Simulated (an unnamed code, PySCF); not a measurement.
System: C3H6O, charge 0, singlet. C3H6O (propan-2-one, SMILES C(=O)(C)C).
B3LYP-D3(BJ)/def2-TZVP minimum from the unnamed code:
```
C
O 1 1.2088
C 1 1.5128 2 121.80
H 3 1.0873 1 110.09 2 0.36
H 3 1.0930 4 109.79 1 -121.49
H 3 1.0930 4 109.75 5 -117.13
C 1 1.5128 2 121.80 3 180.00
H 7 1.0873 1 110.09 2 0.36
H 7 1.0930 8 109.79 1 -121.49
H 7 1.0930 8 109.75 9 -117.13
```
Charge 0, spin multiplicity 1.

Atomisation energy term by term, kcal/mol (programs: the unnamed code). Radicals and triplets start from unrestricted determinants; spin-orbit coupling is neglected. Cores are frozen in correlated methods. Rows without X2C or -DK are non-relativistic. CBS(X,Y): correlation extrapolated as X^-3, Hartree-Fock from the larger set. A bracket is a step between two methods taken in the basis named. 'core' is core correlation in cc-pwCVTZ, 'X2C' scalar relativity in cc-pVTZ-DK, both at CCSD(T). For partners of very few electrons the exact lower level stands in for a higher one.

```tsv
term	basis	kcal/mol
Hartree-Fock	cc-pVQZ	722.26
CCSD correlation	CBS(cc-pVTZ,cc-pVQZ)	238.67
(T)	CBS(cc-pVTZ,cc-pVQZ)	15.73
CCSDT(Q) - CCSD(T)	cc-pVDZ	0.75
core correlation	cc-pwCVTZ	3.72
scalar relativity	X2C, cc-pVTZ-DK	-0.72
minus zero-point energy	Hessian by PySCF at B3LYP-D3(BJ)/def2-TZVP	-52.26
sum: D0		928.2
```
